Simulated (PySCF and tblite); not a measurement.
The numbers below are computed, except where a source is named.
C₄H₈, numbered as in [CH2:1]=[CH:2][CH2:3][CH3:4].

First level. The ensemble was built from 90 distance-geometry starts (ETKDG and KDG, MMFF94s, GFN2-xTB) and rests on PBE0-D3(BJ)/def2-SVP geometries. Energies: PBE0-D3(BJ)/def2-TZVP (IEF-PCM, chloroform), with GFN2-xTB thermal terms (modes under about 100 cm⁻¹ blended into free rotors). Symmetry numbers and mirror images are counted. Conformers within 3 kcal/mol (GFN2-xTB free energy) were kept, 8 at most. GIAO shieldings: WP04/pcSseg-1 (IEF-PCM, chloroform). Shifts are against TMS (¹H), TMS (¹³C) at the same level; of two unlike H on one atom, a is the less shielded. Programs: PySCF with density fitting and tblite.

It gives, at 298.15 K, with 2 conformers (largest weight 70 %): ¹H: 5.80 (H2, 1H), 5.03 (H1a, 1H), 4.98 (H1b, 1H), 1.98 (H3, 2H), 1.03 (H4, 3H) ppm. ¹³C: 149.5 (C2), 119.5 (C1), 32.7 (C3), 16.9 (C4) ppm.

Second level: PBE0-D3(BJ)/def2-SVP geometries, energies OPBE-D3(BJ)/pcseg-1, shieldings wB97X-D/pcSseg-1, on up to 4 of the same conformers.

Problem. How do the averaged shifts change?

Solution. 
| signal | first | second | change (ppm) |
| --- | --- | --- | --- |
| H1a | 5.03 | 5.30 | 0.28 |
| H1b | 4.98 | 5.23 | 0.25 |
| H2 | 5.80 | 6.05 | 0.25 |
| H3 | 1.98 | 1.95 | -0.03 |
| H4 | 1.03 | 1.03 | 0.01 |
| C1 | 119.5 | 121.5 | 2.1 |
| C2 | 149.5 | 150.0 | 0.6 |
| C3 | 32.7 | 29.9 | -2.8 |
| C4 | 16.9 | 14.6 | -2.3 |

The largest weight becomes 65 %.

Shifts are unscaled: against experiment ¹³C can be off by 15 ppm or more and ¹H by 0.8 ppm.

Time and hardware: of two timed runs behind this (inputs of 12 atoms), the shorter needed 19 s of wall time and the longer 47 s, on one thread of Arm Neoverse V2. The hosts were shared with other jobs.
